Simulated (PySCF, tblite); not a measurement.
# 1-propanol: a rotation path, then NMR shifts and spin-spin couplings on frames, part 3 of 3

tblite 0.8.0 and PySCF 2.14.0. Atoms count from 0. Earlier steps stand in the parts before.

## (10) Spin-spin couplings: image 6, B3LYP/pcJ-1

What the job is given:

```
{"job": {"kind": "j", "xc": "B3LYP", "basis": "pcJ-1"}, "charge": 0, "multiplicity": 1}
C     -1.345200     0.348200     0.103200
C     -0.176300    -0.282300    -0.646400
C      1.031700    -0.516300     0.273200
O      1.978300     0.525700     0.221600
H     -1.663200    -0.309900     0.909900
H     -1.065700     1.305900     0.537600
H     -2.189900     0.510000    -0.561900
H     -0.499500    -1.231400    -1.075700
H      0.138900     0.360200    -1.471700
H      0.684200    -0.656500     1.307500
H      1.579600    -1.411700    -0.026800
H      1.528400     1.357400     0.403600
```

Method: B3LYP/pcJ-1 indirect spin-spin coupling, non-relativistic, gas phase.

What it wrote:

```text
coarse grid: 9304 points
cycle   1  E = -194.2257474951  dE =  2.253e-01  |g| = 7.103e-01  |ddm| = 2.416e+00
cycle   2  E = -194.1269090079  dE =  9.884e-02  |g| = 1.036e+00  |ddm| = 1.317e+00
cycle   3  E = -194.3212116207  dE = -1.943e-01  |g| = 8.638e-02  |ddm| = 8.516e-01
cycle   4  E = -194.3223282759  dE = -1.117e-03  |g| = 4.312e-02  |ddm| = 8.228e-02
cycle   5  E = -194.3227490182  dE = -4.207e-04  |g| = 6.189e-03  |ddm| = 3.346e-02
cycle   6  E = -194.3227568332  dE = -7.815e-06  |g| = 9.257e-04  |ddm| = 5.562e-03
final grid: 87808 points
cycle   7  E = -194.3657560395  dE = -1.052e-04  |g| = 6.141e-03  |ddm| = 1.672e-02
cycle   8  E = -194.3657508285  dE =  5.211e-06  |g| = 7.583e-03  |ddm| = 9.480e-03
cycle   9  E = -194.3657645301  dE = -1.370e-05  |g| = 7.186e-04  |ddm| = 5.451e-03
cycle  10  E = -194.3657645623  dE = -3.216e-08  |g| = 5.871e-04  |ddm| = 8.361e-04
cycle  11  E = -194.3657646196  dE = -5.735e-08  |g| = 3.062e-05  |ddm| = 3.689e-04
cycle  12  E = -194.3657646198  dE = -1.671e-10  |g| = 1.045e-05  |ddm| = 3.104e-05
converged SCF energy = -194.3657646198

Indirect spin-spin couplings (Hz)
  i      j    bonds     total        FC       PSO       DSO        SD
  0 C    1 C    1     33.924    33.934    -0.179     0.169         -
  0 C    2 C    2     -0.261    -0.097    -0.175     0.010         -
  0 C    3 O    3     -0.116    -0.048    -0.093     0.024         -
  0 C    4 H    1    132.830   131.019     1.197     0.614         -
  0 C    5 H    1    129.160   127.237     1.294     0.630         -
  0 C    6 H    1    132.207   130.406     1.224     0.578         -
  0 C    7 H    2     -3.252    -3.223     0.197    -0.226         -
  0 C    8 H    2     -2.647    -2.652     0.229    -0.224         -
  0 C    9 H    3      8.563     8.498    -0.077     0.142         -
  0 C   10 H    3      7.699     7.746     0.374    -0.421         -
  1 C    2 C    1     35.385    35.693    -0.526     0.218         -
  1 C    3 O    2     -0.257    -0.637     0.366     0.015         -
  1 C    4 H    2     -4.161    -4.216     0.241    -0.187         -
  1 C    5 H    2     -3.397    -3.433     0.233    -0.197         -
  1 C    6 H    2     -3.097    -3.139     0.260    -0.218         -
  1 C    7 H    1    131.100   129.279     1.011     0.811         -
  1 C    8 H    1    134.894   133.186     0.854     0.853         -
  1 C    9 H    2      0.980     1.006     0.104    -0.129         -
  1 C   10 H    2     -1.377    -1.248     0.031    -0.161         -
  1 C   11 H    3      1.483     1.548    -0.094     0.029         -
  2 C    3 O    1     20.450    21.398    -0.856    -0.093         -
  2 C    4 H    3      3.416     3.452    -0.086     0.050         -
  2 C    5 H    3      2.918     3.019    -0.128     0.027         -
  2 C    6 H    3     13.270    13.328     0.358    -0.416         -
  2 C    7 H    2     -0.437    -0.362     0.020    -0.095         -
  2 C    8 H    2     -5.831    -5.895     0.156    -0.092         -
  2 C    9 H    1    142.523   141.488     0.075     0.959         -
  2 C   10 H    1    148.831   147.846     0.071     0.914         -
  2 C   11 H    2     -2.692    -2.851     0.733    -0.574         -
  3 O    6 H    4     -0.208    -0.181    -0.212     0.186         -
  3 O    7 H    3     -3.341    -3.517    -0.084     0.259         -
  3 O    8 H    3     -3.415    -3.379    -0.007    -0.029         -
  3 O    9 H    2     -2.984    -2.554    -0.621     0.190         -
  3 O   10 H    2    -15.099   -14.491    -0.724     0.116         -
  3 O   11 H    1    -69.866   -56.685   -12.856    -0.325         -
  4 H    5 H    2    -12.835   -12.949     2.741    -2.627         -
  4 H    6 H    2    -13.409   -13.491     2.867    -2.785         -
  4 H    7 H    3      4.892     4.997     0.452    -0.557         -
  4 H    8 H    3     15.477    15.580     2.802    -2.905         -
  4 H    9 H    4     -0.337    -0.419    -1.540     1.623         -
  5 H    6 H    2    -13.627   -13.720     2.826    -2.733         -
  5 H    7 H    3     17.144    17.255     2.822    -2.933         -
  5 H    8 H    3      4.624     4.724     0.480    -0.580         -
  5 H    9 H    4     -0.331    -0.272    -0.459     0.400         -
  5 H   10 H    4     -0.512    -0.382     1.707    -1.837         -
  6 H    7 H    3      3.789     3.909     0.454    -0.574         -
  6 H    8 H    3      3.209     3.325     0.448    -0.564         -
  6 H    9 H    4      0.203     0.262     1.551    -1.610         -
  6 H   10 H    4      1.686     1.754     1.655    -1.724         -
  6 H   11 H    5      0.193     0.239     0.600    -0.646         -
  7 H    8 H    2    -15.236   -15.384     2.383    -2.235         -
  7 H    9 H    3      0.735     0.852     1.261    -1.378         -
  7 H   10 H    3      8.292     8.346    -0.378     0.323         -
  7 H   11 H    4     -0.732    -0.554     1.953    -2.131         -
  8 H    9 H    3      7.377     7.502     2.583    -2.708         -
  8 H   10 H    3      0.404     0.528     1.236    -1.359         -
  8 H   11 H    4     -0.569    -0.457    -0.818     0.706         -
  9 H   10 H    2    -11.507   -11.534     2.206    -2.178         -
  9 H   11 H    3      0.853     1.059     1.014    -1.220         -
 10 H   11 H    3     17.279    17.381     4.588    -4.690         -
```

It took 13 s on 1 thread, shared host.

In short: J(C2,H9) 145.7 Hz, J(C1,H7) 133.0 Hz, J(C0,H4) 131.4 Hz (means over like pairs).

## (11) Shielding tensors: image 8, PBE0/pcSseg-1

What the job is given:

```
{"job": {"kind": "nmr", "xc": "PBE0", "basis": "pcSseg-1", "pop": false}, "charge": 0, "multiplicity": 1}
C     -1.264000     0.460400     0.062300
C     -0.197100    -0.367700    -0.647900
C      1.063800    -0.549900     0.201500
O      1.777600     0.644600     0.410900
H     -1.501300     0.025000     1.031500
H     -0.932100     1.486400     0.213000
H     -2.175000     0.490900    -0.530500
H     -0.597500    -1.356400    -0.877800
H      0.078500     0.114000    -1.587800
H      0.793100    -1.008100     1.165100
H      1.762600    -1.216100    -0.309700
H      1.192700     1.276300     0.843500
```

Level: GIAO PBE0/pcSseg-1 NMR shielding, non-relativistic, gas phase.

What it wrote:

```text
coarse grid: 9304 points
cycle   1  E = -193.9886846967  dE =  2.643e-01  |g| = 6.250e-01  |ddm| = 2.751e+00
cycle   2  E = -193.9344591142  dE =  5.423e-02  |g| = 8.435e-01  |ddm| = 1.125e+00
cycle   3  E = -194.0644120950  dE = -1.300e-01  |g| = 6.764e-02  |ddm| = 7.055e-01
cycle   4  E = -194.0651952033  dE = -7.831e-04  |g| = 2.769e-02  |ddm| = 6.325e-02
cycle   5  E = -194.0653733896  dE = -1.782e-04  |g| = 4.809e-03  |ddm| = 2.386e-02
cycle   6  E = -194.0653783942  dE = -5.005e-06  |g| = 6.586e-04  |ddm| = 4.320e-03
final grid: 87808 points
cycle   7  E = -194.0996236030  dE = -2.345e-05  |g| = 9.370e-03  |ddm| = 1.805e-02
cycle   8  E = -194.0996096811  dE =  1.392e-05  |g| = 1.266e-02  |ddm| = 1.450e-02
cycle   9  E = -194.0996421600  dE = -3.248e-05  |g| = 9.283e-04  |ddm| = 8.537e-03
cycle  10  E = -194.0996423282  dE = -1.682e-07  |g| = 1.371e-04  |ddm| = 7.627e-04
cycle  11  E = -194.0996423320  dE = -3.852e-09  |g| = 2.520e-05  |ddm| = 1.184e-04
cycle  12  E = -194.0996423321  dE = -1.266e-10  |g| = 8.593e-06  |ddm| = 2.695e-05
converged SCF energy = -194.0996423321

GIAO shielding tensors (ppm)
atom      isotropic    diamagn.    paramagn.     s11        s22        s33       span
  0 C      174.762     248.570     -73.809    157.733    177.514    189.037     31.304
  1 C      157.246     248.195     -90.949    146.471    154.377    170.889     24.418
  2 C      117.762     243.597    -125.835     93.282    112.224    147.779     54.496
  3 O      303.820     389.015     -85.195    276.866    314.794    319.800     42.935
  4 H       31.154      30.694       0.460     27.333     28.602     37.526     10.193
  5 H       30.651      31.185      -0.534     26.349     29.624     35.980      9.631
  6 H       30.418      29.426       0.992     25.950     27.869     37.435     11.485
  7 H       30.406      30.998      -0.592     25.630     28.998     36.590     10.960
  8 H       30.090      30.791      -0.702     26.086     28.484     35.698      9.612
  9 H       28.042      30.158      -2.116     23.296     27.779     33.051      9.755
 10 H       27.694      28.962      -1.267     23.042     27.671     32.369      9.327
 11 H       30.995      32.972      -1.977     21.186     30.491     41.309     20.123
```

Run time: 5.4 s. Hardware: 1 thread, shared host.

This run: δ C2 69.2, C1 29.7, C0 12.2, O3 32.3, H10 4.02, H9 3.67 ppm.

## (12) Spin-spin couplings: image 8, B3LYP/pcJ-1

The job, as its differences from that of step 11:

```diff
@@ -1,2 +1,2 @@
-{"job": {"kind": "nmr", "xc": "PBE0", "basis": "pcSseg-1", "pop": false}, "charge": 0, "multiplicity": 1}
+{"job": {"kind": "j", "xc": "B3LYP", "basis": "pcJ-1"}, "charge": 0, "multiplicity": 1}
 C     -1.264000     0.460400     0.062300
```

Method: B3LYP/pcJ-1 indirect spin-spin coupling, non-relativistic, gas phase.

What it wrote:

```text
coarse grid: 9304 points
cycle   1  E = -194.2310377754  dE =  2.272e-01  |g| = 7.068e-01  |ddm| = 2.416e+00
cycle   2  E = -194.1294160125  dE =  1.016e-01  |g| = 1.040e+00  |ddm| = 1.408e+00
cycle   3  E = -194.3255627277  dE = -1.961e-01  |g| = 8.813e-02  |ddm| = 9.367e-01
cycle   4  E = -194.3267447396  dE = -1.182e-03  |g| = 4.312e-02  |ddm| = 8.591e-02
cycle   5  E = -194.3271636727  dE = -4.189e-04  |g| = 6.712e-03  |ddm| = 3.439e-02
cycle   6  E = -194.3271730058  dE = -9.333e-06  |g| = 8.923e-04  |ddm| = 5.991e-03
final grid: 87808 points
cycle   7  E = -194.3694178058  dE = -1.031e-04  |g| = 6.363e-03  |ddm| = 1.513e-02
cycle   8  E = -194.3694116127  dE =  6.193e-06  |g| = 8.095e-03  |ddm| = 9.582e-03
cycle   9  E = -194.3694265884  dE = -1.498e-05  |g| = 7.910e-04  |ddm| = 5.782e-03
cycle  10  E = -194.3694266349  dE = -4.644e-08  |g| = 5.891e-04  |ddm| = 9.572e-04
cycle  11  E = -194.3694266953  dE = -6.043e-08  |g| = 2.585e-05  |ddm| = 3.975e-04
cycle  12  E = -194.3694266954  dE = -1.124e-10  |g| = 1.089e-05  |ddm| = 2.824e-05
converged SCF energy = -194.3694266954

Indirect spin-spin couplings (Hz)
  i      j    bonds     total        FC       PSO       DSO        SD
  0 C    1 C    1     34.652    34.722    -0.241     0.172         -
  0 C    2 C    2     -1.430    -1.290    -0.146     0.007         -
  0 C    3 O    3     -0.243    -0.263     0.008     0.012         -
  0 C    4 H    1    130.546   128.687     1.232     0.627         -
  0 C    5 H    1    128.887   126.928     1.314     0.645         -
  0 C    6 H    1    134.041   132.232     1.224     0.586         -
  0 C    7 H    2     -3.572    -3.546     0.200    -0.226         -
  0 C    8 H    2     -2.269    -2.280     0.227    -0.215         -
  0 C    9 H    3      4.952     4.907     0.036     0.008         -
  0 C   10 H    3      8.887     8.937     0.420    -0.470         -
  1 C    2 C    1     35.102    35.592    -0.708     0.218         -
  1 C    3 O    2     -0.547    -0.816     0.255     0.014         -
  1 C    4 H    2     -3.607    -3.655     0.236    -0.189         -
  1 C    5 H    2     -3.620    -3.677     0.243    -0.186         -
  1 C    6 H    2     -3.337    -3.362     0.231    -0.206         -
  1 C    7 H    1    130.570   128.732     1.021     0.816         -
  1 C    8 H    1    134.985   133.268     0.876     0.841         -
  1 C    9 H    2      0.877     0.959     0.048    -0.130         -
  1 C   10 H    2     -1.583    -1.455     0.022    -0.150         -
  1 C   11 H    3      1.026     1.050    -0.003    -0.020         -
  2 C    3 O    1     20.806    21.607    -0.707    -0.094         -
  2 C    4 H    3      3.766     3.803    -0.099     0.062         -
  2 C    5 H    3      1.708     1.778    -0.022    -0.048         -
  2 C    6 H    3     11.278    11.332     0.367    -0.421         -
  2 C    7 H    2      0.017     0.053     0.036    -0.072         -
  2 C    8 H    2     -5.331    -5.278     0.041    -0.093         -
  2 C    9 H    1    142.054   140.977     0.123     0.953         -
  2 C   10 H    1    148.834   147.842     0.073     0.919         -
  2 C   11 H    2     -2.790    -2.932     0.701    -0.558         -
  3 O    4 H    4     -0.210    -0.077    -0.227     0.094         -
  3 O    6 H    4     -0.339    -0.323    -0.215     0.199         -
  3 O    7 H    3     -4.277    -4.508    -0.059     0.290         -
  3 O    8 H    3     -1.080    -1.023    -0.085     0.027         -
  3 O    9 H    2     -2.834    -2.417    -0.613     0.196         -
  3 O   10 H    2    -14.781   -14.181    -0.716     0.116         -
  3 O   11 H    1    -70.027   -57.038   -12.657    -0.333         -
  4 H    5 H    2    -11.977   -12.100     2.741    -2.618         -
  4 H    6 H    2    -14.022   -14.106     2.829    -2.745         -
  4 H    7 H    3      3.005     3.118     0.583    -0.697         -
  4 H    8 H    3     14.849    14.951     2.808    -2.910         -
  4 H    9 H    4     -0.249    -0.305    -1.373     1.428         -
  4 H   10 H    4     -0.231    -0.116     1.454    -1.569         -
  5 H    6 H    2    -14.471   -14.577     2.757    -2.651         -
  5 H    7 H    3     16.259    16.367     2.792    -2.900         -
  5 H    8 H    3      5.099     5.192     0.291    -0.385         -
  5 H    9 H    4     -0.399    -0.265     0.593    -0.727         -
  5 H   10 H    4     -0.741    -0.592     1.661    -1.810         -
  5 H   11 H    5     -0.240    -0.531    -3.143     3.433         -
  6 H    7 H    3      5.412     5.531     0.328    -0.446         -
  6 H    8 H    3      2.546     2.670     0.549    -0.673         -
  6 H    9 H    4     -0.377    -0.296     1.425    -1.506         -
  6 H   10 H    4      1.111     1.174     1.694    -1.756         -
  7 H    8 H    2    -13.917   -14.059     2.470    -2.328         -
  7 H    9 H    3      1.256     1.322     0.387    -0.453         -
  7 H   10 H    3      3.392     3.469     0.125    -0.202         -
  7 H   11 H    4     -0.823    -0.639     1.887    -2.071         -
  8 H    9 H    3     12.054    12.191     2.744    -2.881         -
  8 H   10 H    3      3.266     3.353     0.380    -0.467         -
  8 H   11 H    4     -0.449    -0.244     0.483    -0.688         -
  9 H   10 H    2    -11.707   -11.733     2.227    -2.201         -
  9 H   11 H    3      1.252     1.455     0.834    -1.038         -
 10 H   11 H    3     17.105    17.212     4.561    -4.668         -
```

It took 13 s on 1 thread, shared host.

Key values: J(C2,H9) 145.4 Hz, J(C1,H7) 132.8 Hz, J(C0,H4) 131.2 Hz (means over like pairs).

## (13) Comparing the runs: NMR shifts

Shifts (ppm) of some atoms, chosen among heavy atoms and hydrogens apart, with basis size and wall time:

```csv
frame,C2,C1,C0,H7,H8,H11,O3,functions,time
image 0,70.8,32.7,11.5,1.79,1.23,-0.01,46.9,108,7.4 s
image 2,70.8,33.4,13.5,2.17,0.96,-0.19,53.5,108,4.9 s
image 4,70.7,32.5,16.4,2.20,1.11,-0.02,52.9,108,5 s
image 6,70.4,31.0,16.0,1.79,1.36,0.44,42.5,108,5.1 s
image 8,69.2,29.7,12.2,1.31,1.63,0.72,32.3,108,5.4 s
```

## (14) Run by run: spin-spin couplings

Couplings (Hz), each a mean over the pairs like the one named, with basis size and wall time:

```csv
frame,C2–H9,C1–H7,C0–H4,O3–H11,C1–C2,C0–C1,C2–O3,functions,time
image 0,145.8,133.2,132.0,-70.5,35.1,33.0,20.2,188,15 s
image 2,145.6,133.3,131.8,-70.4,35.5,33.0,20.2,188,17 s
image 4,145.6,133.1,131.7,-69.9,35.7,33.3,20.3,188,15 s
image 6,145.7,133.0,131.4,-69.9,35.4,33.9,20.4,188,13 s
image 8,145.4,132.8,131.2,-70.0,35.1,34.7,20.8,188,13 s
```

## (15) What came out

The summary covers parts 1 to 3.

```
                                            quantity                                                value
                                             barrier                   0.101 eV (2.3 kcal/mol) at image 4
                               end to end (GFN2-xTB)                                             0.012 eV
     13C shifts against TMS (PBE0/pcSseg-1, image 0)                                 70.8, 32.7, 11.5 ppm
      1H shifts against TMS (PBE0/pcSseg-1, image 0)  3.86, 3.69, 1.79, 1.23, 1.19, 0.78, 0.78, -0.01 ppm
     17O shifts against H2O (PBE0/pcSseg-1, image 0)                                             46.9 ppm
               surface potential, least and greatest                                   -1.71 V and 1.91 V
largest coupling of the table (B3LYP/pcJ-1, image 0)                             1J(C,H) C2–H10, 149.3 Hz
                            range of the shift of O3                                     32.3 to 53.5 ppm
             range of J(C2,H9), mean over like pairs                                    145.4 to 145.8 Hz
```

What this shows: Along the band the dihedral turns by 114°, and the top (dihedral 236°) lies 2.3 kcal/mol above the start (GFN2-xTB, rough), so at room temperature this motion is fast. Ends this close can change order at a higher level. The top was not checked by a frequency run. Shifts at one fixed geometry are not the observed spectrum, which averages over the motion. Of the pairs tabulated at B3LYP/pcJ-1, C2–H10 couples most strongly (149.3 Hz; Fermi contact 148.4 Hz). In ppm, O3 moves most: its shift spreads over 21.2 ppm, from 32.3 (image 8) to 53.5 (image 2). The coupling C2–H9, as a mean over pairs of its kind, runs from 145.4 Hz (image 8) to 145.8 Hz (image 0).
